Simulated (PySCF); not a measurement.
**quartet OF at 6 levels**

Wanted: a comparison of 6 runs (UHF/STO-3G, UHF/3-21G, U-wB97M-V/aug-cc-pVTZ, USVWN5/aug-cc-pVTZ, UTPSS/aug-cc-pVTZ, USCS-MP2/aug-cc-pVTZ) of quartet OF. 

The calculation is run with PySCF 2.14.0.

4 further runs of the same task are left out: 4 set aside as unsound or not needed.

**1. Starting point**

OF has 2 atoms, charge 0, and is taken as a quartet. SMILES of the parent species: `[O]F`. The shape is that of a PBE0-D4/def2-TZVP optimisation. That shape belongs to the parent species and isn't relaxed for this state.

Bond lengths: O1–F2 1.330 Å.

**2. A single-point energy at UHF/STO-3G (run 1)**

Contents of job.py:

```python
from pyscf import gto

mol = gto.Mole()
mol.atom = '''
O    0.000000   0.000000  -0.015950
F    0.000000   0.000000   1.314400
'''
mol.charge = 0
mol.spin = 3
mol.basis = 'sto-3g'
mol.max_memory = 1860
mol.verbose = 3
mol.build()

mf = mol.UHF()
mf.conv_tol = 1e-10
mf.kernel()
if not mf.converged:
    mf = mf.newton().run(mf.mo_coeff, mf.mo_occ)

e_final = mf.e_tot
print('Final energy', e_final)
```

Launch:

```sh
$ OMP_NUM_THREADS=1 python job.py
```

Log:

```text
converged SCF energy = -171.607758975126  <S^2> = 3.75  2S+1 = 4
Final energy -171.60775897512627
```

Wall time 0.56 s (1 thread of Arm Neoverse V2, shared host); peak memory 0.12 GiB.

**3. A single-point energy at UHF/3-21G (run 2)**

Contents of run.py:

```python
from pyscf import gto

system = gto.M(
    atom='O 0.000000 0.000000 -0.015950; F -0.000000 -0.000000 1.314400',
    spin=3,
    max_memory=1860,
    basis='3-21g',
    verbose=3,
)

mf = system.UHF()
mf.conv_tol = 1e-10
mf.kernel()
if not mf.converged:
    mf = mf.newton().run(mf.mo_coeff, mf.mo_occ)

e_final = mf.e_tot
print(f'total energy: {e_final:.8f} hartree')
```

Launch:

```sh
$ OMP_NUM_THREADS=1 python run.py
```

Log:

```text
WARN: HOMO 0.0544736379021016 >= LUMO -0.324230729390265

converged SCF energy = -173.060889966834  <S^2> = 3.7622048  2S+1 = 4.0060978
total energy: -173.06088997 hartree
```

Wall time 0.58 s (1 thread of Arm Neoverse V2, shared host); peak memory 0.12 GiB.

Runs 3 to 5 aren't shown in full; the table further down has their settings and results.

**4. A single-point energy at USCS-MP2/aug-cc-pVTZ (run 6)**

Contents of calc.py:

```python
from pyscf import gto, mp

mol = gto.M(
    atom='''
O        0.000000       0.000000      -0.015950
F        0.000000       0.000000       1.314400
''',
    max_memory=1860,
    basis='aug-cc-pvtz',
    verbose=4,
    spin=3,
)

calc0 = mol.UHF()
calc0.conv_tol = 1e-10
calc0.kernel()
if not calc0.converged:
    calc0 = calc0.newton().run(calc0.mo_coeff, calc0.mo_occ)

pt = mp.MP2(calc0, frozen=2).run()
energy = calc0.e_tot + 1.2 * pt.e_corr_os + pt.e_corr_ss / 3
print('Final energy', energy)
```

Launch:

```sh
$ OMP_NUM_THREADS=1 python calc.py
```

Log:

```text
PySCF version 2.14.0

[INPUT] num. atoms = 2
[INPUT] num. electrons = 17
[INPUT] charge = 0
[INPUT] spin (= nelec alpha-beta = 2S) = 3
[INPUT] symmetry False subgroup None
[INPUT] Mole.unit = angstrom
[INPUT] Symbol           X                Y                Z      unit          X                Y                Z       unit  Magmom
[INPUT]  1 O      0.000000000000   0.000000000000  -0.015950000000 AA    0.000000000000   0.000000000000  -0.030141131687 Bohr   0.0
[INPUT]  2 F      0.000000000000   0.000000000000   1.314400000000 AA    0.000000000000   0.000000000000   2.483856018128 Bohr   0.0

nuclear repulsion = 28.6396506079152
number of shells = 26
number of NR pGTOs = 116
number of NR cGTOs = 92
basis = aug-cc-pvtz
ecp = {}

[... 20 lines left out ...]
WARN: HOMO 0.00427830856970601 >= LUMO -0.338254057533149
[... 54 lines left out ...]
converged SCF energy = -174.065629936083  <S^2> = 3.7799523  2S+1 = 4.0149482
[... 1 line left out ...]
******** <class 'pyscf.mp.ump2.UMP2'> ********
nocc = (np.int64(8), np.int64(5)), nmo = (90, 90)
frozen orbitals 2
E(UMP2) = -174.490514409621  E_corr = -0.424884473538031
E(SCS-UMP2) = -174.46817732402  E_corr = -0.402547387937472
E_corr(same-spin) = -0.123823823432498
E_corr(oppo-spin) = -0.301060650105533
Final energy -174.46817732402044
```

Wall time 2.5 s (1 thread of Arm Neoverse V2, shared host); peak memory 0.21 GiB.

**5. All runs side by side**

```tsv
run	level	integration grid	nlc grid	energy (Eh)	dipole moment (D) of the reference	HOMO energy (eV)	LUMO energy (eV)	wall time
1	UHF/STO-3G	–	–	-171.607759	0.87	-4.63	8.28	0.56 s
2	UHF/3-21G	–	–	-173.060890	1.30	-10.37	3.28	0.58 s
3	U-wB97M-V/aug-cc-pVTZ	5	1	-174.745038	0.53	-7.25	-2.03	33 s
4	USVWN5/aug-cc-pVTZ	5	–	-173.633513	0.20	-2.95	–	6 s
5	UTPSS/aug-cc-pVTZ	5	–	-174.815129	0.29	-2.94	–	21 s
6	USCS-MP2/aug-cc-pVTZ	–	–	-174.468177	1.40	-11.07	1.60	2.5 s
```

**6. Results**

| quantity | value |
| --- | --- |
| run 6: total energy | -174.46818 Eh |
| run 6: dipole moment (Hartree–Fock density) | 1.40 D |
| run 6: HOMO energy (Hartree–Fock orbitals) (highest over α and β) | -11.07 eV |
| run 6: LUMO energy (Hartree–Fock orbitals) (lowest over α and β) | 1.60 eV |
| run 6: correlation energy (2 core orbitals frozen) | -402.5 mEh |
| run 6: ⟨S²⟩ of the reference determinant | 3.780 |

In words: Over runs 1, 2, 3, 4, 5 the dipole moment (its size) runs from 0.20 D (USVWN5/aug-cc-pVTZ) to 1.30 D (UHF/3-21G). The two ends differ in method and basis. Totals of different functionals can't be ranked against each other. In run 1 the basis is minimal, so the values are rough. All runs together took 63 s, the longest 33 s.
